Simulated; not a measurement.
# 1,1-elimination

Start structure (SiH4S, singlet), relaxed at PBE0-D4/def2-TZVP:

Si1  (-0.491, -0.003, 0.194)
S2  (1.277, 0.835, -0.667)
H3  (-0.218, -0.608, 1.522)
H4  (-1.092, -1.035, -0.688)
H5  (-1.422, 1.141, 0.341)
H6  (1.946, -0.330, -0.701)
(Å)

The step: SiH₄S ([SiH3][SH]) → SiH₂ + H₂S (still joined by a long Si–S bond); bonds formed: S2–H3; bonds broken: Si1–H3; bonds weakened to dative contacts: Si1–S2. Program: an electronic-structure code. Basis: def2-TZVPP and def2-QZVPP. Cores are frozen in the correlated methods. Extrapolation: Hartree–Fock as exp(−7.88 √X), correlation as X^−2.97. Energies below are by CCSD(T) at an estimated basis limit (MP2 extrapolated from triple and quadruple zeta, plus CCSD(T) − MP2 in triple zeta).

What are the electronic barrier and the energy of the step, from the start structure to the end structure? (To be estimated.)

Computed: Barrier 66.32 kcal/mol; step energy 52.97 kcal/mol (uphill); reverse barrier, their difference, 13.35 kcal/mol. Barrier and step energy count from the start structure, the reverse barrier from the end structure.

The saddle point: One imaginary mode of 692i cm⁻¹.
```tsv
pair	start (Å)	saddle (Å)	end (Å)
S2–H3	3.02	1.55	1.35
Si1–S2	2.14	2.50	2.41
Si1–H3	1.48	1.71	2.99
```

Zero-point energy (harmonic, PBE0-D4): ZPE is 21.32 kcal/mol at the start and 18.62 kcal/mol at the saddle, so the barrier goes from 66.32 to 63.61 kcal/mol.

First-order rate constant out of the start structure at 498 K by transition-state theory, with harmonic vibrational free energies alone and no tunnelling: ΔA‡ = 63.51 kcal/mol, so k = (kB T/h) exp(−ΔA‡/kB T) ≈ 10^-15 s⁻¹ (an order of magnitude at best: rotation, the number of equivalent paths and anharmonicity are left out).

No T1 diagnostic of these runs exceeds 0.017. The restricted Hartree–Fock reference is unstable towards an unrestricted one at one or more of these structures.

Losses and insertions of silylenes and their heavier kin drive the gas-phase chemistry of silicon and germanium vapour deposition.

Labels in which every atom is bracketed show which atoms are joined, not bond orders.

For scale, one of the runs: CCSD(T)/def2-TZVPP, 140 basis functions, launched by `dft run in.yaml --threads 2 --pin off --events-out ev --progress --plain --max-ram 4352MiB`. The run took 6.5 s on 2 CPU threads of an Arm Neoverse V2 (shared host), with 0.69 GiB of host memory at its peak.
